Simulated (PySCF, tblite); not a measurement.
# Propane, 2-chloro- (C3H7Cl): isotopologues and vibrational averages

Aim: rotational constants, zero-point energies and shieldings of isotopologues of Propane, 2-chloro- (C3H7Cl) (`CC(C)Cl`).

Programs: PySCF 2.14.0 with density-fitted response routines of our own, and tblite 0.8.0. All values are computed, except where a source is named. Atoms count from 0 throughout.

## (1) The starting structure

11 atoms, charge 0, multiplicity 1; geometry from: force field or distance geometry start.

Bonds of the start (Å): C0–C1 1.45, C0–H4 1.09, C0–H5 1.14, C0–H6 1.13, C1–C2 1.54, C1–Cl3 1.77, C1–H7 1.17, C2–H10 1.12, C2–H8 1.07, C2–H9 1.12.

## (2) GFN2-xTB relaxation, lowest of a short conformer search

Job settings and geometry (Å):

```
{"job": {"xc": "GFN2-xTB", "basis": "xTB", "kind": "relax"}, "charge": 0, "multiplicity": 1}
C     -1.116200     0.407400    -0.234100
C     -0.080400    -0.225900     0.565700
C      1.247800    -0.106000    -0.203400
Cl    -0.458700    -1.938300     0.837700
H     -1.294000    -0.244200    -1.095100
H     -2.116300     0.526600     0.306700
H     -0.716100     1.424500    -0.523400
H      0.029600     0.305500     1.597700
H      2.125400    -0.480700     0.291500
H      1.017800    -0.623400    -1.165400
H      1.382900     0.965200    -0.481800
```

On the command line:

```sh
OMP_NUM_THREADS=1 python ens_run.py task.json out
```

One launch serves the whole session.

What it wrote:

```text
step      E/eV     max force
  0    -395.45224    3.336
  1    -395.68733    0.853
  2    -395.72148    0.615
  3    -395.75648    0.480
  4    -395.77291    0.424
  5    -395.79209    0.398
  6    -395.80533    0.382
  7    -395.81452    0.238
  8    -395.82116    0.241
  9    -395.82709    0.215
 10    -395.83332    0.243
 11    -395.83981    0.222
 12    -395.84556    0.204
 13    -395.84976    0.156
 14    -395.85241    0.111
 15    -395.85418    0.140
 16    -395.85523    0.118
 17    -395.85569    0.060
 18    -395.85593    0.040
 19    -395.85615    0.047
 20    -395.85641    0.067
 21    -395.85668    0.063
 22    -395.85696    0.044
 23    -395.85726    0.055
 24    -395.85760    0.063
 25    -395.85789    0.056
 26    -395.85810    0.037
 27    -395.85828    0.037
 28    -395.85850    0.063
 29    -395.85885    0.091
 30    -395.85926    0.085
 31    -395.85959    0.042
 32    -395.85981    0.040
 33    -395.86001    0.046
 34    -395.86022    0.055
 35    -395.86040    0.035
 36    -395.86052    0.028
 37    -395.86060    0.024
 38    -395.86065    0.028
 39    -395.86069    0.018
 40    -395.86071    0.009
 41    -395.86072    0.008
 42    -395.86073    0.008
 43    -395.86073    0.006
 44    -395.86074    0.005
 45    -395.86074    0.004
 46    -395.86074    0.005
 47    -395.86075    0.005
 48    -395.86075    0.007
 49    -395.86076    0.008
 50    -395.86076    0.009
 51    -395.86077    0.009
 52    -395.86079    0.013
 53    -395.86081    0.014
 54    -395.86083    0.011
 55    -395.86085    0.006
 56    -395.86085    0.004
```

The energy fell by 0.409 eV, and the atoms moved 0.15 Å (root mean square).

## (3) Tight optimisation and Hessian

Job settings and geometry (Å):

```
{"job": {"xc": "B3LYP", "basis": "pcSseg-1", "grid": 2, "temperatures": [200, 400], "kind": "geom"}, "charge": 0, "multiplicity": 1}
C     -1.193838     0.433919    -0.243592
C     -0.037016    -0.162493     0.537170
C      1.268453    -0.130482    -0.236377
Cl    -0.430637    -1.872296     0.939694
H     -1.328307    -0.094076    -1.184783
H     -2.117545     0.368674     0.325959
H     -0.987922     1.481255    -0.455395
H      0.075385     0.340779     1.501148
H      2.068076    -0.591619     0.337924
H      1.164809    -0.664807    -1.177866
H      1.540240     0.901827    -0.447736
```

What it wrote:

```text
step   0  E = -15748.0560939 eV  max force = 0.74087
step   1  E = -15748.0854639 eV  max force = 0.08669
step   2  E = -15748.0857256 eV  max force = 0.01285
step   3  E = -15748.0857288 eV  max force = 0.00064
step   4  E = -15748.0857288 eV  max force = 0.00064
step   5  E = -15748.0857289 eV  max force = 0.00040
harmonic wavenumbers (cm-1): 247.9 276.8 324.8 341.5 425.4 606.3 886.2 944.6 950.6 1079.4 1144.5 1182.8 1281.5 1358.7 1402.8 1414.8 1471.5 1478.3 1483.7 1498.6 3018.7 3023.8 3074.4 3089.1 3097.3 3114.9 3119.3
```

Run time: 7.4 min. Hardware: 1 thread of Intel Xeon Platinum 8488C, shared host; peak memory 0.62 GiB.

## (4) Displacements along the modes, parent

Job settings and geometry (Å):

```
{"job": {"xc": "B3LYP", "basis": "pcSseg-1", "grid": 2, "temperatures": [200, 400], "kind": "vib", "mass_numbers": [12, 12, 12, 35, 1, 1, 1, 1, 1, 1, 1]}, "charge": 0, "multiplicity": 1}
C     -1.204267     0.437695    -0.242947
C     -0.037203    -0.163108     0.521934
C      1.279273    -0.131647    -0.235655
Cl    -0.438783    -1.909477     0.965145
H     -1.361865    -0.085122    -1.192471
H     -2.129801     0.386186     0.337596
H     -0.993409     1.492624    -0.461391
H      0.072190     0.326612     1.492846
H      2.086577    -0.580901     0.349777
H      1.198426    -0.671695    -1.185169
H      1.550560     0.909516    -0.453519
```

What it wrote:

```text
mode    cm-1    km/mol   phi_rrr   E(+)/cm-1  E(-)/cm-1
  1    247.89     0.07      -1.5      54.68      55.08
  2    276.79     0.13       8.2      57.85      55.85
  3    324.82     2.08      -0.2      58.67      58.53
  4    341.47     2.43     -14.2      61.30      62.29
  5    425.37     2.72      31.1      78.18      75.64
  6    606.30    33.32    -153.7     104.12     114.82
  7    886.25    11.76     134.5     164.51     154.82
  8    944.57     0.76       0.4     170.58     170.71
  9    950.56     0.80      -0.2     171.57     171.41
 10   1079.45    16.88     -20.1     193.83     195.31
 11   1144.52     3.69      -0.3     206.14     206.06
 12   1182.76    20.43     -44.4     211.38     214.59
 13   1281.47    35.33      17.8     232.41     230.63
 14   1358.70     1.14       1.0     245.30     245.02
 15   1402.77    14.00      -1.3     252.64     252.71
 16   1414.82     6.80     -82.1     251.90     257.83
 17   1471.47     3.18      -0.4     264.86     264.93
 18   1478.25     0.44      -1.6     266.05     266.24
 19   1483.66    12.14      19.7     267.81     266.37
 20   1498.65    10.91      48.9     271.56     268.04
 21   3018.74    10.44      13.4     544.90     543.94
 22   3023.81    20.60     798.4     573.99     516.53
 23   3074.45     0.97   -1368.6     507.67     605.87
 24   3089.15     2.10       1.4     557.31     557.11
 25   3097.25    29.71    -177.5     551.96     564.76
 26   3114.89     9.73      -8.2     562.14     562.66
 27   3119.27    21.15     394.5     576.98     548.60
```

It took 8.6 min on 1 thread of Intel Xeon Platinum 8488C, shared host; peak memory 0.61 GiB.

## (5) Displacements along the modes, 2H at atom 5

The job, as its differences from that of step 4:

```diff
@@ -1,2 +1,2 @@
-{"job": {"xc": "B3LYP", "basis": "pcSseg-1", "grid": 2, "temperatures": [200, 400], "kind": "vib", "mass_numbers": [12, 12, 12, 35, 1, 1, 1, 1, 1, 1, 1]}, "charge": 0, "multiplicity": 1}
+{"job": {"xc": "B3LYP", "basis": "pcSseg-1", "grid": 2, "temperatures": [200, 400], "kind": "vib", "mass_numbers": [12, 12, 12, 35, 1, 2, 1, 1, 1, 1, 1]}, "charge": 0, "multiplicity": 1}
 C     -1.204267     0.437695    -0.242947
```

What it wrote:

```text
mode    cm-1    km/mol   phi_rrr   E(+)/cm-1  E(-)/cm-1
  1    228.95     0.00      -7.3      51.43      52.42
  2    265.42     0.10     -12.9      59.60      61.98
  3    311.33     2.06     -26.9      55.05      57.34
  4    335.22     2.23       6.5      60.95      60.46
  5    419.91     2.85     -27.7      74.74      77.09
  6    604.67    33.04     153.4     114.50     103.84
  7    782.68     2.70      72.6     143.79     138.61
  8    916.29     6.88     -85.0     162.23     168.49
  9    937.62     1.35       3.6     169.17     169.12
 10   1053.45    24.88       6.4     190.07     189.51
 11   1119.27     1.80     148.4     206.94     196.33
 12   1159.80    13.77     -80.3     205.94     211.82
 13   1259.52    32.72      -9.5     226.77     227.91
 14   1300.41     5.01     -24.7     233.61     235.39
 15   1317.96     7.92       9.8     237.85     236.97
 16   1371.75     7.12      13.2     247.75     246.99
 17   1408.68     8.55     120.3     258.28     249.58
 18   1455.09     6.23     -85.3     258.97     265.20
 19   1478.08     9.89      27.8     267.09     265.08
 20   1489.39     5.80     -70.2     265.68     270.69
 21   2270.92     4.56    1220.2     455.61     367.95
 22   3020.89    12.87   -1113.5     505.75     585.81
 23   3040.15    19.39    1403.7     600.77     499.92
 24   3074.45     1.13   -1336.3     508.75     604.64
 25   3090.43     3.26    -120.6     553.44     562.02
 26   3100.77    29.05     258.0     568.79     550.33
 27   3117.38    17.75    -651.5     540.53     587.28
```

Run time: 8.9 min. Hardware: 1 thread of Intel Xeon Platinum 8488C, shared host; peak memory 0.61 GiB.

## (6) Vibrational averages by isotopologue

Job settings and geometry (Å):

```
{"job": {"xc": "B3LYP", "basis": "pcSseg-1", "grid": 2, "temperatures": [200, 400], "kind": "iso"}, "charge": 0, "multiplicity": 1}
C     -1.204267     0.437695    -0.242947
C     -0.037203    -0.163108     0.521934
C      1.279273    -0.131647    -0.235655
Cl    -0.438783    -1.909477     0.965145
H     -1.361865    -0.085122    -1.192471
H     -2.129801     0.386186     0.337596
H     -0.993409     1.492624    -0.461391
H      0.072190     0.326612     1.492846
H      2.086577    -0.580901     0.349777
H      1.198426    -0.671695    -1.185169
H      1.550560     0.909516    -0.453519
```

What it wrote:

```text
parent
  Be/MHz 8011.676 4449.915 3137.552
  B0/MHz 7928.356 4416.866 3108.919
  ZPE/cm-1 20669.0
  <sigma>(0 K)/ppm 145.631 107.736 145.642 673.373 29.416 29.124 29.579 26.711 29.123 29.417 29.581
2H at atom 5
  Be/MHz 7459.246 4427.299 3040.848
  B0/MHz 7384.175 4395.086 3013.613
  ZPE/cm-1 19965.2
  <sigma>(0 K)/ppm 145.937 107.792 145.677 673.892 29.434 29.247 29.596 26.716 29.122 29.416 29.579
```

Rotational constants (MHz) at equilibrium and in the ground state:

```
isotopologue                      Be                      B0  zero-point change (cm⁻¹)
      parent  8011.7, 4449.9, 3137.6  7928.4, 4416.9, 3108.9                       0.0
2H at atom 5  7459.2, 4427.3, 3040.8  7384.2, 4395.1, 3013.6                    -703.8
```

Shieldings of the first species (ppm): at equilibrium, the vibrational parts at 0 K, and the averages:

```
atom  equilibrium  anharmonic  harmonic     0 K   200 K   400 K
  C0       150.79       -0.16     -5.00  145.63  145.56  145.30
  C1       112.80       -2.60     -2.46  107.74  107.60  107.12
  C2       150.78       -0.13     -5.01  145.64  145.57  145.32
 Cl3       705.50       -6.96    -25.17  673.37  671.03  663.42
  H4        30.10       -0.03     -0.66   29.42   29.40   29.36
  H5        29.82       -0.01     -0.68   29.12   29.12   29.09
  H6        30.29       -0.01     -0.70   29.58   29.57   29.54
  H7        27.44       -0.23     -0.50   26.71   26.70   26.66
  H8        29.82       -0.01     -0.68   29.12   29.12   29.09
  H9        30.10       -0.02     -0.66   29.42   29.40   29.36
 H10        30.29       -0.01     -0.70   29.58   29.57   29.54
```

Isotope effects on the shieldings at 0 K (ppb; positive means more shielded):

```
atom  2H at atom 5
  C0           305
  C1            56
  C2            35
 Cl3           520
  H4            18
  H5           123
  H6            17
  H7             4
  H8            -1
  H9            -1
 H10            -1
```

## (7) Displacements along the modes

The job, as its differences from that of step 5:

```diff
@@ -1,2 +1,2 @@
-{"job": {"xc": "B3LYP", "basis": "pcSseg-1", "grid": 2, "temperatures": [200, 400], "kind": "vib", "mass_numbers": [12, 12, 12, 35, 1, 2, 1, 1, 1, 1, 1]}, "charge": 0, "multiplicity": 1}
+{"job": {"xc": "B3LYP", "basis": "pcSseg-1", "grid": 2, "temperatures": [200, 400], "delta": 3.0, "kind": "vib", "mass_numbers": [12, 12, 12, 35, 1, 1, 1, 1, 1, 1, 1]}, "charge": 0, "multiplicity": 1}
 C     -1.204267     0.437695    -0.242947
```

What it wrote:

```text
mode    cm-1    km/mol   phi_rrr   E(+)/cm-1  E(-)/cm-1
  1    247.89     0.05      -0.2    6311.08    6309.59
  2    276.79     0.11       1.4    5022.66    4993.22
  3    324.82     2.05       0.3    1540.45    1538.15
  4    341.47     2.35     -14.2    1665.97    1788.49
  5    425.37     2.63      39.8    2274.81    1943.62
  6    606.30    32.69    -162.2    2219.86    3646.64
  7    886.25    12.76     136.1    4686.69    3467.60
  8    944.57     0.37      -0.5    4596.53    4600.14
  9    950.56     1.03      -0.2    4499.85    4501.10
 10   1079.45    16.72     -21.5    4913.87    5102.39
 11   1144.52     4.90      -0.2    5201.97    5203.68
 12   1182.76    21.14     -42.5    5172.63    5561.87
 13   1281.47    27.49       7.4    6164.34    6060.81
 14   1358.70     0.41      -0.0    6361.96    6361.97
 15   1402.77    16.54      -1.5    6395.78    6409.08
 16   1414.82     8.61     -74.3    6118.46    6813.30
 17   1471.47     3.34      -0.8    6623.24    6629.76
 18   1478.25     0.76      -1.6    6661.90    6677.47
 19   1483.66    13.11      17.9    6764.61    6598.69
 20   1498.65    12.51      46.0    6968.60    6543.80
 21   3018.74    10.38      14.6   14348.88   14222.46
 22   3023.81    20.29     833.3   17948.35   10582.64
 23   3074.45     1.45   -1606.5    9372.36   22876.21
 24   3089.15     2.00       1.4   14694.81   14681.46
 25   3097.25    28.24    -190.3   13677.06   15340.70
 26   3114.89     9.34     -10.0   15107.73   15190.44
 27   3119.27    19.86     424.7   16753.78   13047.72
```

It took 8.9 min on 1 thread of Intel Xeon Platinum 8488C, shared host; peak memory 0.61 GiB.

This input is unsound on purpose: displacement step far too large, higher-order terms enter.

## (8) Displacements along the modes

The job, as its differences from that of step 7:

```diff
@@ -1,2 +1,2 @@
-{"job": {"xc": "B3LYP", "basis": "pcSseg-1", "grid": 2, "temperatures": [200, 400], "delta": 3.0, "kind": "vib", "mass_numbers": [12, 12, 12, 35, 1, 1, 1, 1, 1, 1, 1]}, "charge": 0, "multiplicity": 1}
+{"job": {"xc": "B3LYP", "basis": "pcSseg-1", "grid": 2, "temperatures": [200, 400], "delta": 3.0, "kind": "vib", "mass_numbers": [12, 12, 12, 35, 1, 2, 1, 1, 1, 1, 1]}, "charge": 0, "multiplicity": 1}
 C     -1.204267     0.437695    -0.242947
```

What it wrote:

```text
mode    cm-1    km/mol   phi_rrr   E(+)/cm-1  E(-)/cm-1
  1    228.95     0.00      -0.2    6163.30    6176.00
  2    265.42     0.10      -6.7    6888.30    6961.59
  3    311.33     2.06     -29.0    1363.31    1618.75
  4    335.22     2.21       8.6    1752.51    1677.76
  5    419.91     2.76     -35.5    1927.44    2224.01
  6    604.67    32.43     162.1    3637.37    2212.21
  7    782.68     2.74      71.3    4018.12    3371.10
  8    916.29     7.33     -84.0    3985.86    4746.72
  9    937.62     1.61       3.1    4447.33    4418.48
 10   1053.45    26.00       7.7    4864.49    4799.35
 11   1119.27     2.63     149.2    5802.52    4462.71
 12   1159.80    14.10     -80.5    4923.55    5647.41
 13   1259.52    27.97      -3.1    5925.07    5977.41
 14   1300.41     6.45     -22.8    5951.50    6173.30
 15   1317.96     7.03      10.9    6069.69    5970.05
 16   1371.75     6.00      11.1    6426.53    6319.33
 17   1408.68    13.02     103.4    7001.10    6018.56
 18   1455.09     8.80     -64.7    6263.33    6916.39
 19   1478.08    11.61      22.9    6754.07    6537.69
 20   1489.39     7.58     -60.9    6429.56    7008.12
 21   2270.92     4.69    1438.1   18318.32    6248.21
 22   3020.89    12.85   -1220.9    9665.54   20230.71
 23   3040.15    19.01    1615.4   22675.22    8982.83
 24   3074.45     1.60   -1567.0    9485.57   22663.42
 25   3090.43     3.02    -129.1   14314.20   15443.05
 26   3100.77    27.67     295.9   16156.75   13642.09
 27   3117.38    16.51    -770.6   12645.45   19106.42
```

Run time: 9 min. Hardware: 1 thread of Intel Xeon Platinum 8488C, shared host; peak memory 0.61 GiB.

This input is unsound on purpose: displacement step far too large, higher-order terms enter.

## (9) Vibrational averages by isotopologue, second settings

The job, as its differences from that of step 6:

```diff
@@ -1,2 +1,2 @@
-{"job": {"xc": "B3LYP", "basis": "pcSseg-1", "grid": 2, "temperatures": [200, 400], "kind": "iso"}, "charge": 0, "multiplicity": 1}
+{"job": {"xc": "B3LYP", "basis": "pcSseg-1", "grid": 2, "temperatures": [200, 400], "delta": 3.0, "kind": "iso"}, "charge": 0, "multiplicity": 1}
 C     -1.204267     0.437695    -0.242947
```

What it wrote:

```text
parent
  Be/MHz 8011.676 4449.915 3137.552
  B0/MHz 7921.231 4414.762 3107.5
  ZPE/cm-1 20669.0
  <sigma>(0 K)/ppm 144.814 107.432 144.794 672.625 29.346 29.046 29.505 26.642 29.045 29.344 29.503
2H at atom 5
  Be/MHz 7459.246 4427.299 3040.848
  B0/MHz 7376.279 4391.521 3011.552
  ZPE/cm-1 19965.2
  <sigma>(0 K)/ppm 144.846 107.454 144.563 672.801 29.347 29.132 29.473 26.644 29.013 29.320 29.472
```

Wall time 18 min (1 thread of Intel Xeon Platinum 8488C, shared host); peak memory 0.62 GiB. This counts the runs that the step sums up.

These settings are unsound on purpose: displacement step far too large, higher-order terms enter. The values are not to be used.

Rotational constants (MHz) at equilibrium and in the ground state:

```
isotopologue                      Be                      B0  zero-point change (cm⁻¹)
      parent  8011.7, 4449.9, 3137.6  7921.2, 4414.8, 3107.5                       0.0
2H at atom 5  7459.2, 4427.3, 3040.8  7376.3, 4391.5, 3011.6                    -703.8
```

Shieldings of the first species (ppm): at equilibrium, the vibrational parts at 0 K, and the averages:

```
atom  equilibrium  anharmonic  harmonic     0 K   200 K   400 K
  C0       150.79       -0.89     -5.08  144.81  144.53  143.75
  C1       112.80       -2.94     -2.42  107.43  107.26  106.69
  C2       150.78       -0.89     -5.10  144.79  144.50  143.69
 Cl3       705.50       -7.93    -24.95  672.63  670.11  662.05
  H4        30.10       -0.13     -0.62   29.35   29.32   29.24
  H5        29.82       -0.12     -0.64   29.05   29.02   28.96
  H6        30.29       -0.13     -0.66   29.50   29.48   29.42
  H7        27.44       -0.34     -0.46   26.64   26.63   26.58
  H8        29.82       -0.12     -0.65   29.04   29.02   28.95
  H9        30.10       -0.13     -0.62   29.34   29.31   29.23
 H10        30.29       -0.13     -0.66   29.50   29.48   29.41
```

Isotope effects on the shieldings at 0 K (ppb; positive means more shielded):

```
atom  2H at atom 5
  C0            32
  C1            22
  C2          -231
 Cl3           175
  H4             2
  H5            86
  H6           -32
  H7             1
  H8           -32
  H9           -24
 H10           -32
```

## (10) Results

```
                   quantity                       value
                point group                          Cs
    B0 of the first species  7928.4, 4416.9, 3108.9 MHz
          zero-point energy                  20669 cm⁻¹
zero-point change of σ(Cl3)                  -32.13 ppm
```

What this shows: Zero-point motion changes the shielding of Cl3 most, by -32.13 ppm. The largest secondary isotope effect is 520 ppb on Cl3, 3 bonds from the change (2H at atom 5). The job flags a low mode; perturbation theory is less sure for low modes. Internal rotors are held in one well.
